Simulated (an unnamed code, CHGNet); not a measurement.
Chalcopyrite AgGaS2: equilibrium lattice constant a by level of theory

No measured value is used here.

```tsv
level (code)	value (Å)
CHGNet 0.3.0	5.784
LDA (unnamed code)	5.576
PBE (unnamed code)	5.774
PBEsol (unnamed code)	?
r²SCAN (unnamed code)	?
HSE06 (unnamed code)	5.771
```

Task: Complete the blanks.

Result: 
- PBEsol (unnamed code), value (Å): 5.652
- r²SCAN (unnamed code), value (Å): 5.757

Cutoffs and k meshes differ between the levels. The unnamed code's density-functional and Hartree–Fock values are scalar-relativistic unless marked +SOC, with PAW data made under PBE.

Machine-learned potentials (CHGNet 0.3.0) are trained on DFT data: a solid inside that data is no test of them.
